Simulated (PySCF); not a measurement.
**BCl (SMILES [B]Cl) at 6 levels**

We compute a comparison of 6 runs (B2PLYP/STO-6G, PBE0/STO-6G, UMP2/STO-6G, QCISD(T)/STO-6G, CCSD(T)/STO-6G, FCI/STO-6G) of BCl. 

The results are computed with PySCF 2.14.0.

### 1 The structure to begin with

BCl: 2 atoms, total charge 0, spin state singlet. As SMILES, `[B]Cl`. The B1–Cl2 distance was set to 3.779 Å, away from the relaxed value.

### 2 The energy at B2PLYP/STO-6G (run 1)

Input file calc.py:

```python
from pyscf import gto, dft, mp

system = gto.M(
    atom=[
    ('B', (-0.000000, -0.000000, -2.131110)),
    ('Cl', (0.000000, 0.000000, 1.648190)),
],
    verbose=4,
    basis='sto-6g',
    max_memory=1860,
)

ks = dft.RKS(system, xc='0.53*HF + 0.47*B88, 0.73*LYP')
ks.grids.level = 5
ks.conv_tol = 1e-10
ks.kernel()
if not ks.converged:
    ks = ks.newton().run(ks.mo_coeff, ks.mo_occ)

pt = mp.MP2(ks, frozen=6).run()
e_final = ks.e_tot + 0.27 * pt.e_corr
print('PT2 part  %.8f' % (0.27 * pt.e_corr))
print('E = %.10f Eh' % e_final)
```

Launch:

```console
$ OMP_NUM_THREADS=1 python calc.py
```

The log of the run:

```text
PySCF version 2.14.0

[INPUT] num. atoms = 2
[INPUT] num. electrons = 22
[INPUT] charge = 0
[INPUT] spin (= nelec alpha-beta = 2S) = 0
[INPUT] symmetry False subgroup None
[INPUT] Mole.unit = angstrom
[INPUT] Symbol           X                Y                Z      unit          X                Y                Z       unit  Magmom
[INPUT]  1 B      0.000000000000   0.000000000000  -2.131110000000 AA    0.000000000000   0.000000000000  -4.027214241322 Bohr   0.0
[INPUT]  2 Cl     0.000000000000   0.000000000000   1.648190000000 AA    0.000000000000   0.000000000000   3.114627701247 Bohr   0.0

nuclear repulsion = 11.9016915640992
number of shells = 8
number of NR pGTOs = 84
number of NR cGTOs = 14
basis = sto-6g
ecp = {}

[... 103 lines left out ...]
converged SCF energy = -482.844011946044
[... 1 line left out ...]
******** <class 'pyscf.mp.mp2.RMP2'> ********
nocc = 5, nmo = 8
frozen orbitals 6
E(RMP2) = -483.008656895569  E_corr = -0.164644949525411
E(SCS-RMP2) = -483.04117519274  E_corr = -0.197163246696089
E_corr(same-spin) = -0.00047387623200458
E_corr(oppo-spin) = -0.164171073293406
PT2 part  -0.04445414
E = -482.8884660824 Eh
```

Run time: 3 s. Hardware: 1 thread of Arm Neoverse V2, shared host; peak memory 0.16 GiB.

### 3 The energy at PBE0/STO-6G (run 2)

Input file run.py:

```python
from pyscf import gto, dft

molecule = gto.M(
    atom='B -0.000000 -0.000000 -2.131110; Cl 0.000000 0.000000 1.648190',
    spin=0,
    basis='sto-6g',
    max_memory=1860,
    verbose=4,
    charge=0,
)

mf = dft.RKS(molecule, xc='pbe0')
mf.grids.level = 5
mf.conv_tol = 1e-10
mf.kernel()
if not mf.converged:
    mf = mf.newton().run(mf.mo_coeff, mf.mo_occ)

e_final = mf.e_tot
print('E = %.10f Eh' % e_final)
```

Launch:

```console
$ OMP_NUM_THREADS=1 python run.py
```

The log of the run:

```text
PySCF version 2.14.0

[INPUT] num. atoms = 2
[INPUT] num. electrons = 22
[INPUT] charge = 0
[INPUT] spin (= nelec alpha-beta = 2S) = 0
[INPUT] symmetry False subgroup None
[INPUT] Mole.unit = angstrom
[INPUT] Symbol           X                Y                Z      unit          X                Y                Z       unit  Magmom
[INPUT]  1 B      0.000000000000   0.000000000000  -2.131110000000 AA    0.000000000000   0.000000000000  -4.027214241322 Bohr   0.0
[INPUT]  2 Cl     0.000000000000   0.000000000000   1.648190000000 AA    0.000000000000   0.000000000000   3.114627701247 Bohr   0.0

nuclear repulsion = 11.9016915640992
number of shells = 8
number of NR pGTOs = 84
number of NR cGTOs = 14
basis = sto-6g
ecp = {}

[... 110 lines left out ...]
converged SCF energy = -482.902616701712
E = -482.9026167017 Eh
```

It took 3.6 s on 1 thread of Arm Neoverse V2, shared host; peak memory 0.16 GiB.

Runs 3 to 5 aren't shown in full; the table further down has their settings and results.

### 4 A single-point energy at FCI/STO-6G (run 6)

Input file job.py:

```python
from pyscf import gto, scf, mcscf
from pyscf import fci

mol = gto.Mole()
mol.atom = '''
B      0.000000     0.000000    -4.027214
Cl     0.000000     0.000000     3.114628
'''
mol.basis = 'sto-6g'
mol.unit = 'bohr'
mol.max_memory = 1860
mol.charge = 0
mol.verbose = 3
mol.build()

mf = scf.RHF(mol)
mf.conv_tol = 1e-10
mf.kernel()
if not mf.converged:
    mf = mf.newton().run(mf.mo_coeff, mf.mo_occ)

cas = mcscf.CASCI(mf, mf.mo_coeff.shape[-1] - 6, (mol.nelec[0] - 6, mol.nelec[1] - 6))  # full CI above the frozen core
cas.fcisolver = fci.direct_spin0.FCI(mol)  # even spin states alone
cas.kernel()
print('<S^2> = %.4f' % cas.fcisolver.spin_square(cas.ci, cas.ncas, cas.nelecas)[0])
e_tot = cas.e_tot
print(f'total energy: {e_tot:.8f} hartree')
```

Launch:

```console
$ OMP_NUM_THREADS=1 python job.py
```

The log of the run:

```text
converged SCF energy = -482.256008071281
CASCI E = -482.388497781583  E(CI) = -19.9277803695257  S^2 = 0.0000000
<S^2> = 0.0000
total energy: -482.38849778 hartree
```

It took 0.76 s on 1 thread of Arm Neoverse V2, shared host; peak memory 0.12 GiB.

### 5 All runs side by side

```csv
run,level,frozen core orbitals,integration grid,follow instability,energy (Eh),dipole moment (D) of the reference,HOMO energy (eV),LUMO energy (eV),wall time
1,B2PLYP/STO-6G,6,5,–,-482.888466,9.01,-3.98,-1.20,3 s
2,PBE0/STO-6G,–,5,–,-482.902617,8.05,-3.57,-2.14,3.6 s
3,UMP2/STO-6G,6,–,yes,-482.364933,0.19,-5.68,1.76,0.76 s
4,QCISD(T)/STO-6G,6,–,–,-482.389426,11.90,-4.43,0.45,0.84 s
5,CCSD(T)/STO-6G,6,–,–,-482.389148,11.90,-4.43,0.45,0.96 s
6,FCI/STO-6G,6,–,–,-482.388498,11.90,-4.43,0.45,0.76 s
```

### 6 What came out

```
                                          quantity          value
                               run 6: total energy  -482.38850 Eh
       run 6: dipole moment (Hartree–Fock density)        11.90 D
        run 6: HOMO energy (Hartree–Fock orbitals)       -4.43 eV
        run 6: LUMO energy (Hartree–Fock orbitals)        0.45 eV
      run 6: HOMO–LUMO gap (Hartree–Fock orbitals)        4.87 eV
run 6: correlation energy (6 core orbitals frozen)     -132.5 mEh
```

In words: Against full CI in this basis: UMP2 +23.6 mEh; QCISD(T) -0.9 mEh; CCSD(T) -0.7 mEh. Totals of different functionals can't be ranked against each other. In runs 4, 5 the T1 diagnostic is large, so a single reference may not serve. In runs 1, 2, 3, 4, 5, 6 the basis is minimal, so dipoles, gaps and forces are rough. Spin contamination of the reference: run 3 ⟨S²⟩ = 0.99. Values this far off mean a mixture of spin states, so those rows aren't the state named. All runs together took 9.9 s, the longest 3.6 s.
